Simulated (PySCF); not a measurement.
# C₄H₇OP: a tour of settings, part 2 of 2

PySCF 2.14.0. Atoms count from 0.

## Step 6: J couplings: PW91/pcSseg-0

The job: settings as JSON, then the geometry in Å.

```
{"job": {"kind": "j", "xc": "PW91", "basis": "pcSseg-0"}, "charge": 0, "multiplicity": 1}
C     -2.270847    -0.522975    -0.361089
C     -1.146793    -0.568118     0.336295
P     -0.340165     0.880125     1.075016
C      1.142291     0.964515    -0.048276
C      1.966859    -0.286849    -0.137092
O      1.414386     2.000072    -0.595270
H     -2.766634     0.408459    -0.582718
H     -2.743461    -1.415994    -0.737085
H     -0.679603    -1.516133     0.574421
H     -1.049405     1.854411     0.373876
H      2.025769    -0.764768     0.839711
H      2.962664    -0.057642    -0.510467
H      1.480552    -0.974618    -0.828793
```

Method: PW91/pcSseg-0 indirect spin-spin coupling, non-relativistic, gas phase.

The log of the run:

```text
coarse grid: 11400 points
cycle   1  E = -572.0036424152  dE =  6.021e-01  |g| = 8.534e-01  |ddm| = 3.805e+00
cycle   2  E = -570.3877192665  dE =  1.616e+00  |g| = 2.716e+00  |ddm| = 5.314e+00
cycle   3  E = -572.1165119191  dE = -1.729e+00  |g| = 3.799e-01  |ddm| = 4.886e+00
cycle   4  E = -572.1520848073  dE = -3.557e-02  |g| = 1.677e-01  |ddm| = 8.566e-01
cycle   5  E = -572.1587813422  dE = -6.697e-03  |g| = 4.498e-02  |ddm| = 2.931e-01
cycle   6  E = -572.1593091809  dE = -5.278e-04  |g| = 1.421e-02  |ddm| = 9.166e-02
cycle   7  E = -572.1593628267  dE = -5.365e-05  |g| = 7.139e-03  |ddm| = 3.054e-02
cycle   8  E = -572.1593751986  dE = -1.237e-05  |g| = 1.809e-03  |ddm| = 8.643e-03
cycle   9  E = -572.1593758749  dE = -6.763e-07  |g| = 6.899e-04  |ddm| = 2.975e-03
final grid: 105576 points
cycle  10  E = -572.1554843518  dE = -2.704e-05  |g| = 6.770e-03  |ddm| = 3.183e-02
cycle  11  E = -572.1554493349  dE =  3.502e-05  |g| = 1.409e-02  |ddm| = 2.316e-02
cycle  12  E = -572.1554918512  dE = -4.252e-05  |g| = 4.387e-03  |ddm| = 2.022e-02
cycle  13  E = -572.1554957130  dE = -3.862e-06  |g| = 4.458e-04  |ddm| = 5.207e-03
cycle  14  E = -572.1554957846  dE = -7.162e-08  |g| = 9.188e-05  |ddm| = 1.239e-03
cycle  15  E = -572.1554957865  dE = -1.884e-09  |g| = 4.281e-05  |ddm| = 1.636e-04
cycle  16  E = -572.1554957870  dE = -4.563e-10  |g| = 1.661e-05  |ddm| = 6.744e-05
converged SCF energy = -572.1554957870

Indirect spin-spin couplings (Hz)
  i      j    bonds     total        FC       PSO       DSO        SD
  0 C    1 C    1    155.022   164.017    -9.168     0.173         -
  0 C    2 P    2    -11.122   -10.448    -1.032    -0.055     0.412
  0 C    3 C    3      7.295     7.007     0.302    -0.014         -
  0 C    5 O    4     -1.170    -0.608    -0.584     0.023         -
  0 C    6 H    1    166.605   165.236     0.633     0.736         -
  0 C    7 H    1    170.502   169.207     0.609     0.686         -
  0 C    8 H    2     -7.461    -5.572    -1.420    -0.470         -
  0 C    9 H    3      7.180     7.353    -0.326     0.153         -
  0 C   10 H    5     -0.217    -0.108     0.080    -0.189         -
  0 C   11 H    5     -0.255    -0.115     0.106    -0.246         -
  0 C   12 H    5      0.296     0.228     0.045     0.023         -
  1 C    2 P    1    -53.493   -48.734    -8.429     0.228     3.442
  1 C    3 C    2     -4.942    -4.760    -0.251     0.069         -
  1 C    4 C    3     -0.905    -0.890    -0.057     0.042         -
  1 C    5 O    3     -2.022    -1.970    -0.082     0.030         -
  1 C    6 H    2     -7.629    -5.661    -1.545    -0.424         -
  1 C    7 H    2     -4.898    -2.992    -1.442    -0.463         -
  1 C    8 H    1    171.913   170.299     0.594     1.021         -
  1 C    9 H    2     -3.721    -3.466    -0.268     0.013         -
  1 C   11 H    4      1.393     1.503     0.120    -0.230         -
  1 C   12 H    4      1.539     1.260    -0.076     0.355         -
  2 P    3 C    1    -91.530   -82.260   -12.426     0.294     2.862
  2 P    4 C    2     95.529    96.851    -0.762    -0.002    -0.557
  2 P    5 O    2    -13.138   -30.033    16.984     0.032    -0.121
  2 P    6 H    3     11.389    13.138    -1.237     0.014    -0.528
  2 P    7 H    3     15.444    16.130    -0.212    -0.620     0.146
  2 P    8 H    2     39.977    41.593    -1.365    -0.236    -0.015
  2 P    9 H    1    260.203   256.999     4.156     0.860    -1.812
  2 P   10 H    3      2.198     2.498    -0.284     0.188    -0.204
  2 P   11 H    3      5.791     5.887     0.114    -0.558     0.348
  2 P   12 H    3      4.895     5.602    -0.269    -0.139    -0.299
  3 C    4 C    1     81.063    82.573    -1.783     0.273         -
  3 C    5 O    1     47.279    25.906    21.495    -0.122         -
  3 C    6 H    4     -2.059    -2.052     0.033    -0.041         -
  3 C    7 H    4     -2.043    -1.986     0.109    -0.166         -
  3 C    8 H    3      0.555     0.639    -0.180     0.096         -
  3 C    9 H    2     -4.117    -3.777    -0.514     0.174         -
  3 C   10 H    2     -7.213    -7.006    -0.311     0.104         -
  3 C   11 H    2     -7.880    -7.587    -0.302     0.009         -
  3 C   12 H    2     -8.970    -9.080    -0.020     0.130         -
  4 C    5 O    2     -2.729    -4.780     2.016     0.035         -
  4 C    8 H    4      0.457     0.298    -0.072     0.230         -
  4 C    9 H    3      1.514     1.842     0.054    -0.383         -
  4 C   10 H    1    130.768   128.385     1.556     0.827         -
  4 C   11 H    1    139.095   136.860     1.453     0.783         -
  4 C   12 H    1    128.622   126.201     1.589     0.832         -
  5 O    7 H    5     -0.241    -0.212    -0.153     0.123         -
  5 O    8 H    4      0.472     0.028     0.271     0.173         -
  5 O    9 H    3     -1.380    -2.062     0.773    -0.091         -
  5 O   10 H    3     -2.569    -3.577     0.736     0.273         -
  5 O   11 H    3     -1.574    -2.273     0.679     0.020         -
  5 O   12 H    3     -2.700    -3.225     0.335     0.190         -
  6 H    7 H    2     -5.143    -3.557     1.632    -3.218         -
  6 H    8 H    3      8.794    11.160     0.717    -3.083         -
  6 H    9 H    4      0.888    -0.493    -0.755     2.136         -
  6 H   10 H    6     -0.550     0.082     0.330    -0.963         -
  6 H   11 H    6     -0.559     0.029     0.358    -0.947         -
  6 H   12 H    6     -0.316    -0.021     0.133    -0.428         -
  7 H    8 H    3      7.392     8.107    -0.214    -0.502         -
  7 H    9 H    4     -1.196    -0.402     0.425    -1.219         -
  7 H   10 H    6     -0.324     0.053     0.229    -0.605         -
  7 H   11 H    6     -0.501     0.002     0.332    -0.835         -
  8 H    9 H    3      5.874     7.719     0.620    -2.465         -
  8 H   10 H    5      0.971     0.035    -0.529     1.466         -
  8 H   11 H    5     -0.355     0.070     0.405    -0.829         -
  8 H   12 H    5      1.102     0.006    -0.674     1.769         -
  9 H   11 H    4     -0.410     0.614     0.530    -1.553         -
  9 H   12 H    4     -0.574     0.215     0.259    -1.048         -
 10 H   11 H    2    -11.024    -9.762     1.148    -2.409         -
 10 H   12 H    2    -14.410   -13.458     1.137    -2.088         -
 11 H   12 H    2    -13.607   -12.471     1.121    -2.257         -
```

Wall time 8.3 s (1 thread of Arm Neoverse V2, shared host); peak memory 0.4 GiB.

This basis has no tight s functions, so the Fermi-contact terms are rough.

Key values: J(P2,H9) 260.2 Hz, J(C1,H8) 171.9 Hz, J(C0,H7) 170.5 Hz (means over like pairs).

## Step 7: Comparing the runs: spin-spin couplings

Couplings (Hz), each a mean over the pairs like the one named, with basis size and wall time:

```csv
run,P2–H9,C1–H8,C0–H7,C0–H6,C4–H10,C0–C1,C3–C4,functions,time
wB97X-D/aug-pcSseg-1,193.9,157.2,155.8,154.7,135.2,102.3,54.3,226,63 s
PW91/pcSseg-0,260.2,171.9,170.5,166.6,132.8,155.0,81.1,72,8.3 s
```

## Step 8: Outcome

The summary covers parts 1 to 2.

| quantity | value |
| --- | --- |
| lowest singlet (BLYP/def2-SVPD) | 3.67 eV (338 nm), f = 0.010 |
| brightest single state of those computed | state 2, 4.49 eV, f = 0.102 |
| potential on the surface of density 0.002 e/bohr³, 1st and 99th percentile | -1.50 V and 1.13 V |
| largest coupling of the table (wB97X-D/aug-pcSseg-1) | 1J(P,H) P2–H9, 193.9 Hz |
| range of J(P2,H9), mean over like pairs | 193.9 to 260.2 Hz |
| property runs in this session | 5, of which 1 failed and 1 gave unsound results |

**Reading.** Single values in the summary come from the first sound run of each kind (BLYP/def2-SVPD; wB97X-D/aug-pcSseg-1), which need not be the best level. The first singlet state (HOMO→LUMO 0.97) lies at 3.67 eV and is weak; of the 6 states computed, the strongest absorption comes from state 2 at 4.49 eV (the last state computed absorbs too, and its partners may lie past the list). By nearest atom (BLYP/def2-SVPD), the HOMO sits on O5 38 %; P2 26 % and the LUMO on C3 44 %; O5 28 %. In the run at wB97X-D/aug-pcSseg-1, the largest coupling of the table is P2–H9, 193.9 Hz, of which the Fermi-contact term gives 190.7 Hz. Couplings across rotatable bonds belong to this one conformer; where others are populated, the observed values are averages. The coupling P2–H9, as a mean over pairs of its kind, runs from 193.9 Hz (wB97X-D/aug-pcSseg-1) to 260.2 Hz (PW91/pcSseg-0). Couplings from bases without tight functions are rough.
